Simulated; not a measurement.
Results of PBE (PAW) for rock-salt CsF.

A relaxed, unreconstructed slab of the (110) face has 16 atoms, two equal faces of 26.477 Å² each and an energy of -51852.2694 eV. A bulk cell of 4 atoms with the same orientation and in-plane k mesh has -12963.2587 eV. Energies are extrapolated to zero smearing.

Run with plane-wave cutoff 500 eV, 6×6×1 k mesh (along the axes of the cell as run), gaussian smearing 0.02 eV, scalar-relativistic PAW data made under PBE.

Worked out: γ = (E_slab − N E_bulk per atom)/2A = [-51852.2694 − 16 × (-12963.2587/4)]/(2 × 26.477) = 0.0145 eV/Å². With 16.022 J/m² per eV/Å² this is 0.23 J/m², or 0.38 eV per surface cell and face.
